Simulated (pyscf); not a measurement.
Insertion: H₃Ge–AsH₂ + silylene (SiH₂) [singlet] → H₃Si–AsH–GeH₃

Gas phase, singlet surface, charge 0. Bonds broken: As1–H3. Bonds formed: As1–Si8, H3–Si8. Structures and frequencies: ωB97X-D3(BJ)/def2-SVP in PySCF.

Transition state (Å):

```xyz
10

As    -1.7488    -0.8047     0.5004
Ge     0.2864     0.3514     1.0654
H     -0.9798    -1.3673    -1.0800
H     -2.5437     0.4761     0.3673
H      0.6877     0.0095     2.5094
H      0.1027     1.8665     0.9200
H      1.3810    -0.1399     0.1053
Si    -1.2424    -0.3130    -2.2130
H     -0.7810     1.0136    -1.6682
H     -2.7450    -0.1952    -2.2136
```

One imaginary mode, 701i cm⁻¹; descent along it reached the two sides named, in the forms told below.

```
bond     change  reactant side (Å)  saddle  product side
-------  ------  -----------------  ------  ------------
As1–H3   breaks              1.596   1.845           3.1
As1–Si8   forms                3.0     2.8         2.347
H3–Si8    forms              1.791   1.570         1.492
```

Electronic energies relative to the separated reactants (eV):

```json
[
 {"level": "ωB97X-D3(BJ)/def2-TZVP", "barrier": "-0.42", "reaction energy": "-3.13", "reverse barrier": "2.71"},
 {"level": "PBE/def2-TZVP", "barrier": "-0.70", "reaction energy": "-2.81", "reverse barrier": "2.11"},
 {"level": "r²SCAN/def2-TZVP", "barrier": "-0.71", "reaction energy": "-3.02", "reverse barrier": "2.31"},
 {"level": "B3LYP-D3(BJ)/def2-TZVP", "barrier": "-0.48", "reaction energy": "-2.78", "reverse barrier": "2.30"},
 {"level": "PBE0-D3(BJ)/def2-TZVP", "barrier": "-0.64", "reaction energy": "-3.00", "reverse barrier": "2.36"},
 {"level": "M06-2X/def2-TZVP", "barrier": "-0.38", "reaction energy": "-2.80", "reverse barrier": "2.42"},
 {"level": "ωB97M-D3(BJ)/def2-TZVP", "barrier": "-0.26", "reaction energy": "-2.71", "reverse barrier": "2.46"},
 {"level": "HF/def2-TZVP", "barrier": "0.55", "reaction energy": "-2.53", "reverse barrier": "3.08"}
]
```

With ωB97M-D3(BJ)/def2-TZVP energies and thermal terms (ideal gas, 1 atm, RRHO with modes under 100 cm⁻¹ raised to 100, one conformer, R ln 2 for chiral ones without a mode under 150 cm⁻¹), in eV:

| T (K) | ΔH‡ | ΔG‡ | ΔH | ΔG |
|---|---|---|---|---|
| 298 | -0.22 | 0.25 | -2.58 | -2.11 |
| 600 | -0.21 | 0.73 | -2.56 | -1.64 |
| 900 | -0.19 | 1.20 | -2.52 | -1.19 |
| 1200 | -0.16 | 1.65 | -2.48 | -0.75 |

On the reactant side the descent ends in an adduct with a H–Si contact, 0.55 eV under the separated species and 0.12 eV under the saddle at ωB97X-D3(BJ)/def2-TZVP. At ωB97X-D3(BJ)/def2-TZVP, B3LYP-D3(BJ), M06-2X, ωB97M-D3(BJ) the saddle lies under the separated reactants, which points to a path from their complex (located at ωB97X-D3(BJ) alone). At PBE, r²SCAN, PBE0-D3(BJ) this geometry lies under the reactants; these are single points on the ωB97X-D3(BJ) saddle, and without the adduct's energy at the same level they don't tell whether a barrier remains between adduct and product. What is counted as formed (H–Si) is already present as a longer contact in the reactant adduct; forming that adduct is a step of its own. This is the saddle that the search found; another between the same sides may lie lower. Elements up to Kr have no core potential and no relativistic terms here.
